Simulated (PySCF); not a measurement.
**From one method to the next for Al2 (triplet)**

Aim: see what other levels and later steps give for Al2 (triplet).

Program: PySCF 2.14.0. Level of theory: each script names its method and basis. These are calculated values, not measurements.

2 further runs of the same task are left out: 2 that didn't finish.

## Step 1: The starting structure

Al2 (triplet): 2 atoms, charge 0, spin multiplicity 3.

Bond lengths: Al1–Al2 2.390 Å.

## Step 2: The run that the others are compared with

File input.py:

```python
from pyscf import gto, scf, mcscf

mol = gto.M(
    atom='Al 0 0 0; Al 0 0 2.39',
    basis='def2-svpd',
    charge=0,
    spin=2,
    verbose=4,
)
mf = scf.ROHF(mol)
mf.kernel()
mc = mcscf.CASCI(mf, 8, 6)
mc.kernel()
mc.analyze()
mf.dip_moment()
print('orbital energies (hartree):', mf.mo_energy[..., max(0, mol.nelec[1]-3):mol.nelec[0]+3].round(4))
```

On the command line:

```bash
$ python input.py
```

Log:

```text
PySCF version 2.14.0

[INPUT] verbose = 4
[INPUT] num. atoms = 2
[INPUT] num. electrons = 26
[INPUT] charge = 0
[INPUT] spin (= nelec alpha-beta = 2S) = 2
[INPUT] symmetry False subgroup None
[INPUT] Mole.unit = angstrom
[INPUT] Symbol           X                Y                Z      unit          X                Y                Z       unit  Magmom
[INPUT]  1 Al     0.000000000000   0.000000000000   0.000000000000 AA    0.000000000000   0.000000000000   0.000000000000 Bohr   0.0
[INPUT]  2 Al     0.000000000000   0.000000000000   2.390000000000 AA    0.000000000000   0.000000000000   4.516445437710 Bohr   0.0

nuclear repulsion = 37.418806964636
number of shells = 20
number of NR pGTOs = 84
number of NR cGTOs = 48
basis = def2-svpd
ecp = {}

******** <class 'pyscf.scf.rohf.ROHF'> ********
method = ROHF
initial guess = minao
damping factor = 0
level_shift factor = 0
DIIS = <class 'pyscf.scf.diis.CDIIS'>
diis_start_cycle = 1
diis_space = 8
diis_damp = 0
SCF conv_tol = 1e-09
SCF conv_tol_grad = None
SCF max_cycles = 50
direct_scf = True
direct_scf_tol = 1e-13
num. doubly occ = 12  num. singly occ = 2
Set gradient conv threshold to 3.16228e-05
init E= -483.59409438412
  HOMO = -0.0520797642751248  LUMO = -0.0289765413984286  gap/eV = 0.62867
cycle= 1 E= -483.582576172584  delta_E= 0.0115  |g|= 0.0701  |ddm|= 1.02
  HOMO = -0.117022095142318  LUMO = -0.0275947878075204  gap/eV = 2.43344
cycle= 2 E= -483.58911774198  delta_E= -0.00654  |g|= 0.0244  |ddm|= 0.262
  HOMO = -0.102694393219951  LUMO = -0.0179369582802735  gap/eV = 2.30637
cycle= 3 E= -483.589569733112  delta_E= -0.000452  |g|= 0.00649  |ddm|= 0.0784
  HOMO = -0.103539810714697  LUMO = -0.0181858774237531  gap/eV = 2.32260
cycle= 4 E= -483.589649963567  delta_E= -8.02e-05  |g|= 0.00134  |ddm|= 0.0365
  HOMO = -0.103646463266032  LUMO = -0.0184703940351902  gap/eV = 2.31776
cycle= 5 E= -483.589652933029  delta_E= -2.97e-06  |g|= 8.69e-05  |ddm|= 0.00857
  HOMO = -0.103697147228218  LUMO = -0.0184911429152845  gap/eV = 2.31857
cycle= 6 E= -483.589652939475  delta_E= -6.45e-09  |g|= 1.68e-05  |ddm|= 0.000605
  HOMO = -0.103693891086023  LUMO = -0.0184896918250661  gap/eV = 2.31852
cycle= 7 E= -483.589652939849  delta_E= -3.74e-10  |g|= 1.09e-06  |ddm|= 0.000147
  HOMO = -0.103694039948466  LUMO = -0.0184898866400649  gap/eV = 2.31852
Extra cycle  E= -483.58965293985  delta_E= -1.36e-12  |g|= 3e-07  |ddm|= 1.06e-05
converged SCF energy = -483.58965293985

******** <class 'pyscf.mcscf.casci.CASCI'> ********
CAS (4e+2e, 8o), ncore = 10, nvir = 30
natorb = False
canonicalization = True
sorting_mo_energy = False
******** <class 'pyscf.fci.direct_spin1.FCISolver'> ********
max. cycles = 200
conv_tol = 1e-08
davidson only = False
linear dependence = 1e-12
level shift = 0.001
max iter space = 12
nroots = 1
pspace_size = 400
spin = None
Density matrix diagonal elements [1.98171322 1.8880156  0.98701035 0.98701035 0.08725363 0.0289463
 0.0289463  0.01110426]
CASCI converged
CASCI E = -483.625300702094  E(CI) = -5.78302155061033  S^2 = 2.0000000
Natural occ [1.98315042e+00 1.88801560e+00 9.87010351e-01 9.87010351e-01
 9.57443792e-02 2.89462976e-02 2.89462976e-02 1.17630534e-03]
Natural orbital (expansion on meta-Lowdin AOs) in CAS space
               #1        #2        #3        #4        #5
0 Al 1s         -0.00430  -0.00290  -0.00000   0.00000  -0.00071
0 Al 2s         -0.02558  -0.01728  -0.00000   0.00000  -0.00474
0 Al 3s          0.66177   0.59743   0.00000  -0.00000   0.23802
0 Al 4s         -0.01834   0.02058   0.00000  -0.00000   0.05454
0 Al 5s         -0.00007   0.00337   0.00000  -0.00000  -0.04314
0 Al 2px         0.00000  -0.00000  -0.00052  -0.00146   0.00000
0 Al 2py        -0.00000   0.00000  -0.00146   0.00052  -0.00000
0 Al 2pz        -0.00208   0.00147   0.00000  -0.00000   0.00143
0 Al 3px        -0.00000   0.00000   0.23406   0.65963  -0.00000
0 Al 3py         0.00000  -0.00000   0.65963  -0.23406   0.00000
0 Al 3pz         0.24253  -0.37639  -0.00000   0.00000  -0.65548
0 Al 4px        -0.00000   0.00000   0.00716   0.02019  -0.00000
0 Al 4py         0.00000  -0.00000   0.02019  -0.00716   0.00000
0 Al 4pz        -0.02718  -0.01778  -0.00000   0.00000  -0.05085
0 Al 3dxy       -0.00000  -0.00000   0.00000  -0.00000  -0.00000
0 Al 3dyz       -0.00000  -0.00000   0.08924  -0.03166  -0.00000
0 Al 3dz^2       0.03862  -0.01470  -0.00000   0.00000   0.02314
0 Al 3dxz        0.00000   0.00000   0.03166   0.08924   0.00000
0 Al 3dx2-y2    -0.00000  -0.00000  -0.00000   0.00000   0.00000
0 Al 4dxy       -0.00000  -0.00000  -0.00000  -0.00000  -0.00000
0 Al 4dyz       -0.00000  -0.00000   0.02444  -0.00867  -0.00000
0 Al 4dz^2       0.00079  -0.01167  -0.00000   0.00000   0.07553
0 Al 4dxz        0.00000   0.00000   0.00867   0.02444   0.00000
0 Al 4dx2-y2     0.00000   0.00000  -0.00000   0.00000   0.00000
1 Al 1s         -0.00430   0.00290   0.00000  -0.00000  -0.00071
1 Al 2s         -0.02558   0.01728   0.00000  -0.00000  -0.00474
1 Al 3s          0.66177  -0.59743  -0.00000   0.00000   0.23802
1 Al 4s         -0.01834  -0.02058  -0.00000   0.00000   0.05454
1 Al 5s         -0.00007  -0.00337  -0.00000   0.00000  -0.04314
1 Al 2px        -0.00000  -0.00000  -0.00052  -0.00146  -0.00000
1 Al 2py         0.00000   0.00000  -0.00146   0.00052   0.00000
1 Al 2pz         0.00208   0.00147   0.00000  -0.00000  -0.00143
1 Al 3px         0.00000   0.00000   0.23406   0.65963   0.00000
1 Al 3py        -0.00000  -0.00000   0.65963  -0.23406  -0.00000
1 Al 3pz        -0.24253  -0.37639  -0.00000   0.00000   0.65548
1 Al 4px         0.00000   0.00000   0.00716   0.02019   0.00000
1 Al 4py        -0.00000  -0.00000   0.02019  -0.00716  -0.00000
1 Al 4pz         0.02718  -0.01778  -0.00000   0.00000   0.05085
1 Al 3dxy        0.00000   0.00000   0.00000   0.00000   0.00000
1 Al 3dyz       -0.00000   0.00000  -0.08924   0.03166  -0.00000
1 Al 3dz^2       0.03862   0.01470   0.00000  -0.00000   0.02314
1 Al 3dxz        0.00000  -0.00000  -0.03166  -0.08924   0.00000
1 Al 3dx2-y2    -0.00000   0.00000   0.00000   0.00000  -0.00000
1 Al 4dxy        0.00000   0.00000   0.00000   0.00000   0.00000
1 Al 4dyz       -0.00000   0.00000  -0.02444   0.00867  -0.00000
1 Al 4dz^2       0.00079   0.01167   0.00000  -0.00000   0.07553
1 Al 4dxz        0.00000  -0.00000  -0.00867  -0.02444   0.00000
1 Al 4dx2-y2    -0.00000  -0.00000  -0.00000  -0.00000  -0.00000
               #6        #7        #8
0 Al 1s         -0.00000   0.00000   0.00043
0 Al 2s         -0.00000   0.00000   0.00258
0 Al 3s          0.00000  -0.00000  -0.02313
0 Al 4s         -0.00000   0.00000  -0.27464
0 Al 5s         -0.00000   0.00000  -0.63275
0 Al 2px        -0.00002   0.00073   0.00000
0 Al 2py         0.00073   0.00002  -0.00000
0 Al 2pz         0.00000  -0.00000  -0.00024
0 Al 3px         0.01768  -0.63586  -0.00000
0 Al 3py        -0.63586  -0.01768   0.00000
0 Al 3pz        -0.00000   0.00000   0.02666
0 Al 4px         0.00412  -0.14808  -0.00000
0 Al 4py        -0.14808  -0.00412   0.00000
0 Al 4pz        -0.00000   0.00000   0.00454
0 Al 3dxy        0.00000   0.00000  -0.00000
0 Al 3dyz        0.13744   0.00382  -0.00000
0 Al 3dz^2       0.00000  -0.00000   0.09994
0 Al 3dxz       -0.00382   0.13744   0.00000
0 Al 3dx2-y2     0.00000  -0.00000  -0.00000
0 Al 4dxy        0.00000   0.00000  -0.00000
0 Al 4dyz        0.23342   0.00649  -0.00000
0 Al 4dz^2       0.00000  -0.00000   0.11374
0 Al 4dxz       -0.00649   0.23342   0.00000
0 Al 4dx2-y2     0.00000  -0.00000  -0.00000
1 Al 1s         -0.00000   0.00000   0.00043
1 Al 2s         -0.00000   0.00000   0.00258
1 Al 3s          0.00000  -0.00000  -0.02313
1 Al 4s         -0.00000   0.00000  -0.27464
1 Al 5s         -0.00000   0.00000  -0.63275
1 Al 2px         0.00002  -0.00073  -0.00000
1 Al 2py        -0.00073  -0.00002   0.00000
1 Al 2pz        -0.00000   0.00000   0.00024
1 Al 3px        -0.01768   0.63586   0.00000
1 Al 3py         0.63586   0.01768  -0.00000
1 Al 3pz         0.00000  -0.00000  -0.02666
1 Al 4px        -0.00412   0.14808   0.00000
1 Al 4py         0.14808   0.00412  -0.00000
1 Al 4pz         0.00000  -0.00000  -0.00454
1 Al 3dxy       -0.00000   0.00000   0.00000
1 Al 3dyz        0.13744   0.00382  -0.00000
1 Al 3dz^2       0.00000  -0.00000   0.09994
1 Al 3dxz       -0.00382   0.13744   0.00000
1 Al 3dx2-y2     0.00000   0.00000  -0.00000
1 Al 4dxy       -0.00000   0.00000   0.00000
1 Al 4dyz        0.23342   0.00649  -0.00000
1 Al 4dz^2       0.00000  -0.00000   0.11374
1 Al 4dxz       -0.00649   0.23342   0.00000
1 Al 4dx2-y2     0.00000   0.00000  -0.00000
<mo_coeff-mcscf|mo_coeff-hf>  1      1        1.00000000
<mo_coeff-mcscf|mo_coeff-hf>  2      2        1.00000000
<mo_coeff-mcscf|mo_coeff-hf>  3      3        0.99999921
<mo_coeff-mcscf|mo_coeff-hf>  4      4        0.99999921
<mo_coeff-mcscf|mo_coeff-hf>  5      5        0.99999921
<mo_coeff-mcscf|mo_coeff-hf>  6      6        0.99999921
<mo_coeff-mcscf|mo_coeff-hf>  7      7        0.93302996
<mo_coeff-mcscf|mo_coeff-hf>  8      8        0.93302996
<mo_coeff-mcscf|mo_coeff-hf>  9      9        0.98303074
<mo_coeff-mcscf|mo_coeff-hf>  10     10       0.98303074
<mo_coeff-mcscf|mo_coeff-hf>  11     11       1.00000000
<mo_coeff-mcscf|mo_coeff-hf>  12     12       1.00000000
<mo_coeff-mcscf|mo_coeff-hf>  13     13       1.00000000
<mo_coeff-mcscf|mo_coeff-hf>  14     14       1.00000000
<mo_coeff-mcscf|mo_coeff-hf>  15     15       1.00000000
<mo_coeff-mcscf|mo_coeff-hf>  16     16       1.00000000
<mo_coeff-mcscf|mo_coeff-hf>  17     17       1.00000000
<mo_coeff-mcscf|mo_coeff-hf>  18     18       1.00000000
<mo_coeff-mcscf|mo_coeff-hf>  19     19       0.99999387
<mo_coeff-mcscf|mo_coeff-hf>  20     20       0.89858238
<mo_coeff-mcscf|mo_coeff-hf>  20     21       0.43880402
<mo_coeff-mcscf|mo_coeff-hf>  21     20      -0.43880402
<mo_coeff-mcscf|mo_coeff-hf>  21     21       0.89858238
<mo_coeff-mcscf|mo_coeff-hf>  22     22       0.99999846
<mo_coeff-mcscf|mo_coeff-hf>  23     23       0.99995238
<mo_coeff-mcscf|mo_coeff-hf>  24     24       0.93667350
<mo_coeff-mcscf|mo_coeff-hf>  25     25       0.93667350
<mo_coeff-mcscf|mo_coeff-hf>  26     26       0.99744425
<mo_coeff-mcscf|mo_coeff-hf>  27     27       0.99744425
<mo_coeff-mcscf|mo_coeff-hf>  28     28       0.72200626
<mo_coeff-mcscf|mo_coeff-hf>  28     29      -0.69188399
<mo_coeff-mcscf|mo_coeff-hf>  29     28       0.69188399
<mo_coeff-mcscf|mo_coeff-hf>  29     29       0.72200626
<mo_coeff-mcscf|mo_coeff-hf>  30     30       0.99994143
<mo_coeff-mcscf|mo_coeff-hf>  31     31       0.99996586
<mo_coeff-mcscf|mo_coeff-hf>  32     32       0.99997982
<mo_coeff-mcscf|mo_coeff-hf>  33     33       0.99269570
<mo_coeff-mcscf|mo_coeff-hf>  34     34       0.99269570
<mo_coeff-mcscf|mo_coeff-hf>  35     35       0.99996508
<mo_coeff-mcscf|mo_coeff-hf>  36     37       0.94021400
<mo_coeff-mcscf|mo_coeff-hf>  37     36       0.94021400
<mo_coeff-mcscf|mo_coeff-hf>  38     39       0.97241856
<mo_coeff-mcscf|mo_coeff-hf>  39     38       0.97241856
<mo_coeff-mcscf|mo_coeff-hf>  40     41       0.94090860
<mo_coeff-mcscf|mo_coeff-hf>  41     40       0.94090860
<mo_coeff-mcscf|mo_coeff-hf>  42     43       0.99245688
<mo_coeff-mcscf|mo_coeff-hf>  43     42       0.99245688
<mo_coeff-mcscf|mo_coeff-hf>  44     44       0.99998422
<mo_coeff-mcscf|mo_coeff-hf>  45     45       0.99999663
<mo_coeff-mcscf|mo_coeff-hf>  46     46       0.88091307
<mo_coeff-mcscf|mo_coeff-hf>  46     47       0.47322600
<mo_coeff-mcscf|mo_coeff-hf>  47     46      -0.47322600
<mo_coeff-mcscf|mo_coeff-hf>  47     47       0.88091307
<mo_coeff-mcscf|mo_coeff-hf>  48     48       0.99999122
** Largest CI components **
  [alpha occ-orbitals] [beta occ-orbitals]            CI coefficient
  [0 1 2 3]            [0 1]                           0.957768855487
  [0 2 3 4]            [0 4]                          -0.155530649928
 ** Mulliken pop on meta-lowdin orthogonal AOs  **
 ** Mulliken pop  **
pop of  0 Al 1s           2.00000
pop of  0 Al 2s           1.99988
pop of  0 Al 3s           1.54963
pop of  0 Al 4s           0.00186
pop of  0 Al 5s           0.00068
pop of  0 Al 2px          1.99998
pop of  0 Al 2py          1.99998
pop of  0 Al 2pz          1.99995
pop of  0 Al 3px          0.49526
pop of  0 Al 3py          0.49526
pop of  0 Al 3pz          0.42546
pop of  0 Al 4px          0.00110
pop of  0 Al 4py          0.00110
pop of  0 Al 4pz          0.00233
pop of  0 Al 3dxy         0.00000
pop of  0 Al 3dyz         0.00940
pop of  0 Al 3dz^2        0.00344
pop of  0 Al 3dxz         0.00940
pop of  0 Al 3dx2-y2      0.00000
pop of  0 Al 4dxy         0.00000
pop of  0 Al 4dyz         0.00225
pop of  0 Al 4dz^2        0.00082
pop of  0 Al 4dxz         0.00225
pop of  0 Al 4dx2-y2      0.00000
pop of  1 Al 1s           2.00000
pop of  1 Al 2s           1.99988
pop of  1 Al 3s           1.54963
pop of  1 Al 4s           0.00186
pop of  1 Al 5s           0.00068
pop of  1 Al 2px          1.99998
pop of  1 Al 2py          1.99998
pop of  1 Al 2pz          1.99995
pop of  1 Al 3px          0.49526
pop of  1 Al 3py          0.49526
pop of  1 Al 3pz          0.42546
pop of  1 Al 4px          0.00110
pop of  1 Al 4py          0.00110
pop of  1 Al 4pz          0.00233
pop of  1 Al 3dxy         0.00000
pop of  1 Al 3dyz         0.00940
pop of  1 Al 3dz^2        0.00344
pop of  1 Al 3dxz         0.00940
pop of  1 Al 3dx2-y2      0.00000
pop of  1 Al 4dxy         0.00000
pop of  1 Al 4dyz         0.00225
pop of  1 Al 4dz^2        0.00082
pop of  1 Al 4dxz         0.00225
pop of  1 Al 4dx2-y2      0.00000
 ** Mulliken atomic charges  **
charge of    0Al =     -0.00000
charge of    1Al =      0.00000
Mulliken spin population analysis on meta-Lowdin AOs:
 ** Mulliken pop on meta-lowdin orthogonal AOs  **
 ** Mulliken pop  **
pop of  0 Al 1s           0.00000
pop of  0 Al 2s          -0.00000
pop of  0 Al 3s          -0.00611
pop of  0 Al 4s          -0.00009
pop of  0 Al 5s           0.00030
pop of  0 Al 2px          0.00000
pop of  0 Al 2py          0.00000
pop of  0 Al 2pz          0.00000
pop of  0 Al 3px          0.48577
pop of  0 Al 3py          0.48577
pop of  0 Al 3pz          0.01160
pop of  0 Al 4px          0.00083
pop of  0 Al 4py          0.00083
pop of  0 Al 4pz         -0.00011
pop of  0 Al 3dxy         0.00000
pop of  0 Al 3dyz         0.00909
pop of  0 Al 3dz^2       -0.00020
pop of  0 Al 3dxz         0.00909
pop of  0 Al 3dx2-y2      0.00000
pop of  0 Al 4dxy         0.00000
pop of  0 Al 4dyz         0.00161
pop of  0 Al 4dz^2       -0.00001
pop of  0 Al 4dxz         0.00161
pop of  0 Al 4dx2-y2      0.00000
pop of  1 Al 1s           0.00000
pop of  1 Al 2s          -0.00000
pop of  1 Al 3s          -0.00611
pop of  1 Al 4s          -0.00009
pop of  1 Al 5s           0.00030
pop of  1 Al 2px          0.00000
pop of  1 Al 2py          0.00000
pop of  1 Al 2pz          0.00000
pop of  1 Al 3px          0.48577
pop of  1 Al 3py          0.48577
pop of  1 Al 3pz          0.01160
pop of  1 Al 4px          0.00083
pop of  1 Al 4py          0.00083
pop of  1 Al 4pz         -0.00011
pop of  1 Al 3dxy         0.00000
pop of  1 Al 3dyz         0.00909
pop of  1 Al 3dz^2       -0.00020
pop of  1 Al 3dxz         0.00909
pop of  1 Al 3dx2-y2      0.00000
pop of  1 Al 4dxy         0.00000
pop of  1 Al 4dyz         0.00161
pop of  1 Al 4dz^2       -0.00001
pop of  1 Al 4dxz         0.00161
pop of  1 Al 4dx2-y2      0.00000
 ** Mulliken atomic charges  **
charge of    0Al =     12.00000
charge of    1Al =     12.00000
spop of 0 Al 1s         0.00000
spop of 0 Al 2s        -0.00000
spop of 0 Al 3s        -0.00611
spop of 0 Al 4s        -0.00009
spop of 0 Al 5s         0.00030
spop of 0 Al 2px        0.00000
spop of 0 Al 2py        0.00000
spop of 0 Al 2pz        0.00000
spop of 0 Al 3px        0.48577
spop of 0 Al 3py        0.48577
spop of 0 Al 3pz        0.01160
spop of 0 Al 4px        0.00083
spop of 0 Al 4py        0.00083
spop of 0 Al 4pz       -0.00011
spop of 0 Al 3dxy       0.00000
spop of 0 Al 3dyz       0.00909
spop of 0 Al 3dz^2     -0.00020
spop of 0 Al 3dxz       0.00909
spop of 0 Al 3dx2-y2    0.00000
spop of 0 Al 4dxy       0.00000
spop of 0 Al 4dyz       0.00161
spop of 0 Al 4dz^2     -0.00001
spop of 0 Al 4dxz       0.00161
spop of 0 Al 4dx2-y2    0.00000
spop of 1 Al 1s         0.00000
spop of 1 Al 2s        -0.00000
spop of 1 Al 3s        -0.00611
spop of 1 Al 4s        -0.00009
spop of 1 Al 5s         0.00030
spop of 1 Al 2px        0.00000
spop of 1 Al 2py        0.00000
spop of 1 Al 2pz        0.00000
spop of 1 Al 3px        0.48577
spop of 1 Al 3py        0.48577
spop of 1 Al 3pz        0.01160
spop of 1 Al 4px        0.00083
spop of 1 Al 4py        0.00083
spop of 1 Al 4pz       -0.00011
spop of 1 Al 3dxy       0.00000
spop of 1 Al 3dyz       0.00909
spop of 1 Al 3dz^2     -0.00020
spop of 1 Al 3dxz       0.00909
spop of 1 Al 3dx2-y2    0.00000
spop of 1 Al 4dxy       0.00000
spop of 1 Al 4dyz       0.00161
spop of 1 Al 4dz^2     -0.00001
spop of 1 Al 4dxz       0.00161
spop of 1 Al 4dx2-y2    0.00000
Mulliken atomic spins:
spin of  0Al =      1.00000
spin of  1Al =      1.00000
Dipole moment(X, Y, Z, Debye):  0.00000, -0.00000, -0.00000
orbital energies (hartree): [-3.2204 -0.5009 -0.3132 -0.1037 -0.1037 -0.0185  0.0634  0.0634]
```

Run time: 1.7 s. Hardware: 1 thread, shared host.

In short: E(SCF) = -483.589653 Eh, 7 cycles, E(CAS) − E(SCF) = -0.03565 Eh, μ = 0.00 D (of the SCF density).

The bond length is a typed value, not an optimised one. The triplet is typed in the script; nothing here shows that it is the ground state.

Natural occupations of the active orbitals: 1.98, 1.89, 0.99, 0.99, 0.10, 0.03, 0.03, 0.00. 

(Part 1 of 3 ends here.)
